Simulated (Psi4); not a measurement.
Method: SAPT0/jun-cc-pVDZ, frozen core in Psi4.

Psi4 input:

```
molecule {
0 1
C 0.00000143 -0.00000153 -0.00000051
H -0.25994088 0.87243304 0.59793366
H 0.88742509 0.21746900 -0.59280841
H 0.20088824 -0.84434376 0.65800113
H -0.82837389 -0.24555675 -0.66312587
--
0 1
Br 0.90578927 0.84540080 -3.76929933
Br 1.52353777 -1.33250139 -4.25697646
units angstrom
symmetry c1
no_reorient
no_com
}
set basis jun-cc-pvdz
set scf_type df
set freeze_core true
energy('sapt0')
```

Part of the output:

```
    SAPT Results
  --------------------------------------------------------------------------------------------------------
    Electrostatics                 -0.59534492 [mEh]      -0.37358458 [kcal/mol]      -1.56307789 [kJ/mol]
      Elst10,r                     -0.59534492 [mEh]      -0.37358458 [kcal/mol]      -1.56307789 [kJ/mol]

    Exchange                        1.79873686 [mEh]       1.12872442 [kcal/mol]       4.72258297 [kJ/mol]
      Exch10                        1.79873686 [mEh]       1.12872442 [kcal/mol]       4.72258297 [kJ/mol]
      Exch10(S^2)                   1.79548567 [mEh]       1.12668427 [kcal/mol]       4.71404697 [kJ/mol]

    Induction                      -0.11663934 [mEh]      -0.07319229 [kcal/mol]      -0.30623655 [kJ/mol]
      Ind20,r                      -0.54218277 [mEh]      -0.34022482 [kcal/mol]      -1.42350066 [kJ/mol]
      Exch-Ind20,r                  0.52053311 [mEh]       0.32663946 [kcal/mol]       1.36665950 [kJ/mol]
      delta HF,r (2)               -0.09498969 [mEh]      -0.05960693 [kcal/mol]      -0.24939539 [kJ/mol]

    Dispersion                     -1.16415752 [mEh]      -0.73051987 [kcal/mol]      -3.05649514 [kJ/mol]
      Disp20                       -1.28060644 [mEh]      -0.80359267 [kcal/mol]      -3.36223175 [kJ/mol]
      Exch-Disp20                   0.11644892 [mEh]       0.07307280 [kcal/mol]       0.30573661 [kJ/mol]
      Disp20 (SS)                  -0.64030322 [mEh]      -0.40179634 [kcal/mol]      -1.68111588 [kJ/mol]
      Disp20 (OS)                  -0.64030322 [mEh]      -0.40179634 [kcal/mol]      -1.68111588 [kJ/mol]
      Exch-Disp20 (SS)              0.06099289 [mEh]       0.03827361 [kcal/mol]       0.16013680 [kJ/mol]
      Exch-Disp20 (OS)              0.05545604 [mEh]       0.03479919 [kcal/mol]       0.14559981 [kJ/mol]

  Total HF                          1.08675259 [mEh]       0.68194755 [kcal/mol]       2.85326853 [kJ/mol]
  Total SAPT0                      -0.07740493 [mEh]      -0.04857233 [kcal/mol]      -0.20322661 [kJ/mol]
```
